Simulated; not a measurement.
# C2Si: r2SCAN/STO-3G

What is the energy change on altering one bond length of C2Si at r2SCAN/STO-3G? 

Program for the calculation: unnamed code.

53 further runs of the same task are left out: 16 that didn't finish, 37 set aside as unsound or not needed.

## (1) The system as given

The species is C2Si (3 atoms), meant as a singlet with charge 0. The coordinates come from a GFN2-xTB relaxation.

Bond lengths: C1–C2 1.259 Å, C2–Si3 1.781 Å. Angles: C1–C2–Si3 180.0°.

## (2) The energy at r2SCAN/STO-3G

job.yaml

```yaml
crystal:
  periodic: [false, false, false]
  atoms:
    - symbol: C
      position_ang: [-1.111830, 0.737510, -0.522770]
    - symbol: C
      position_ang: [-0.135170, 0.089220, -0.063600]
    - symbol: Si
      position_ang: [1.247000, -0.826740, 0.586370]
basis:
  gaussian:
    orbitals: STO-3G
accuracy: high
hamiltonian:
  xc: r2scan
```

Command:

```console
$ dft run job.yaml --threads 1 --pin off --max-ram 2610MiB --events-out events.jsonl --progress --plain --runs-dir runs
```

What it wrote:

```text
Warning: RAYON_NUM_THREADS=1 ignored (pool sized by the plan → 1); use --threads N
Functional definition: r2SCAN
  name "r2SCAN"
  parameter k0 = 0.174
  parameter k1 = 0.065
  parameter a1 = 4.9479
  exchange = r2scan_x(k0 = k0, k1 = k1, a1 = a1)
  correlation = r2scan_c
326 factors; integrals over basis functions are off by at most 1.6e-8 eV
mean field evaluation 1: about -9821.0239 eV, gradient 2.9e1 eV
mean field evaluation 2: about -9731.8667 eV, gradient 1.0e2 eV
mean field evaluation 4: about -9826.2322 eV, gradient 7.9e0 eV
mean field evaluation 8: about -9826.3472 eV, gradient 2.0e-1 eV
mean field evaluation 16: about -9826.3474 eV, gradient 1.7e-7 eV
mean field -9826.34741328 eV, -361.1116069005 hartree, gradient 2.0e-8 eV, S^2 0.000000; 0 other end points of the search recorded, 0 dependent functions left out
reference -9826.34741358 eV, -361.1116069117 hartree; 13, 13 occupied and 6, 6 virtual orbitals, 326 factors
Total energy: -9826.34741358 eV, -361.1116069117 hartree
```

It took 2.1 s on 1 thread of Arm Neoverse V2, shared host; peak memory 0.11 GiB.

## (3) The distorted shape at the same level

job.yaml

```yaml
crystal:
  periodic: [false, false, false]
  atoms:
    - symbol: C
      position_ang: [-1.457367, 0.966497, -0.685260]
    - symbol: C
      position_ang: [-0.480707, 0.318207, -0.226090]
    - symbol: Si
      position_ang: [1.247000, -0.826740, 0.586370]
basis:
  gaussian: {orbitals: STO-3G}
hamiltonian: {xc: {name: r2SCAN}}
accuracy: high
```

Command:

```console
$ dft run job.yaml --threads 1 --pin off --max-ram 2610MiB --events-out events.jsonl --progress --plain --runs-dir runs
```

What it wrote:

```text
Warning: RAYON_NUM_THREADS=1 ignored (pool sized by the plan → 1); use --threads N
[... 7 set-up lines as earlier in the session ...]
324 factors; integrals over basis functions are off by at most 2.2e-8 eV
mean field evaluation 1: about -9813.8167 eV, gradient 3.4e1 eV
mean field evaluation 2: about -9658.8065 eV, gradient 7.1e1 eV
mean field evaluation 4: about -9813.6520 eV, gradient 4.0e1 eV
mean field evaluation 8: about -9823.6375 eV, gradient 1.6e-1 eV
mean field evaluation 16: about -9763.4984 eV, gradient 9.1e1 eV
mean field evaluation 32: about -9815.9093 eV, gradient 1.8e1 eV
mean field -9823.63768566 eV, -361.0120262473 hartree, gradient 2.3e-8 eV, S^2 0.000000; 1 other end points of the search recorded, 0 dependent functions left out
reference -9823.63768598 eV, -361.0120262589 hartree; 13, 13 occupied and 6, 6 virtual orbitals, 324 factors
Total energy: -9823.63768598 eV, -361.0120262589 hartree
```

It took 2.7 s on 1 thread of Arm Neoverse V2, shared host; peak memory 0.12 GiB.

## (4) Results

At r2SCAN/STO-3G:

| quantity | value |
| --- | --- |
| first shape: total energy | -361.11161 Eh |
| distorted shape: total energy | -361.01203 Eh |
| energy change with the C2–Si3 bond stretched from 1.781 to 2.226 Å | 2.710 eV |

With the C2–Si3 bond stretched from 1.781 to 2.226 Å the energy rises by 2.71 eV (261 kJ/mol). The first shape isn't relaxed at this level, so the change isn't measured from a minimum. The minimal basis adds a large error of its own.
